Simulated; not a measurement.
# AlH4N: the cost of one run

Computed with an electronic-structure code, Gaussian basis. Level: PBE0-D4/def2-TZVP structures, single points in def2-TZVPP, no counterpoise correction.

Levels: SPW92, PBE-D4, BLYP-D4, r2SCAN-D4, B97M-V, PBE0-D4, B3LYP-D4, r2SCAN0-D4, BHLYP-D4, CAM-B3LYP-D4, wB97X-V, wB97M-V, B2PLYP, PBE-QIDH, RPA on PBE, Hartree-Fock, MP2, CCSD, CCSD(T).

Cores are frozen in the correlated methods. B3LYP uses VWN-RPA correlation. B2PLYP carries no dispersion term here.

### 1 Starting geometry

The complex: 11 atoms, charge 0, spin multiplicity 1.

Atoms are counted from 1 here; the program's logs count them from 0.

Bond lengths: Al1–H3 1.584 Å, Al1–H4 1.583 Å, Al1–N6 1.769 Å, C2–H5 1.093 Å, C2–H7 1.089 Å, C2–H8 1.092 Å, C2–H9 1.090 Å, N6–H10 1.007 Å, N6–H11 1.007 Å. Angles: H3–Al1–H4 124.1°, H3–Al1–N6 117.8°, H4–Al1–N6 117.9°, H5–C2–H7 109.3°, H5–C2–H8 111.1°, H5–C2–H9 108.6°, H7–C2–H8 109.3°, H7–C2–H9 110.1°, H8–C2–H9 108.5°, Al1–N6–H10 124.9°, Al1–N6–H11 124.9°, H10–N6–H11 110.2°.

Coordinates:

```xyz
11
CH8AlN
Al   -1.3612   -0.2410   -0.3710
C     1.6255   -0.6907    0.6216
H    -1.0779   -1.2096   -1.5917
H    -1.7782   -0.7333    1.0750
H     1.2175    0.2714    0.3018
N    -1.3168    1.5019   -0.6719
H     1.6609   -0.7226    1.7095
H     1.0140   -1.5186    0.2567
H     2.6293   -0.7960    0.2110
H    -1.0987    1.9284   -1.5577
H    -1.5144    2.2100    0.0165
```

Its parts: AlNH₄ holds atoms 1, 3, 4, 6, 10, 11; CH₄ holds atoms 2, 5, 7, 8, 9. Each part counts its atoms afresh in its own runs.

### 2 Relaxing AlNH₄ alone

relax-a/in.yaml

```yaml
crystal:
  periodic: [false, false, false]
  atoms:
    - {symbol: Al, position_ang: [-1.361231, -0.241042, -0.370983]}
    - {symbol: H, position_ang: [-1.077862, -1.209617, -1.591682]}
    - {symbol: H, position_ang: [-1.778240, -0.733293, 1.074963]}
    - {symbol: N, position_ang: [-1.316849, 1.501933, -0.671869]}
    - {symbol: H, position_ang: [-1.098726, 1.928413, -1.557693]}
    - {symbol: H, position_ang: [-1.514358, 2.209983, 0.016482]}
basis:
  gaussian: {orbitals: def2-TZVP}
hamiltonian: {xc: pbe0, dispersion: d4}
relax: {f_tol: 0.005, max_steps: 200}
```

On the command line:

```
$ dft run in.yaml --threads 2 --pin off --events-out ev --progress --plain --max-ram 4352MiB
```

**Question.** How long does this run take on 2 threads of Intel Xeon 6975P-C, shared host?

About 3.1 s.
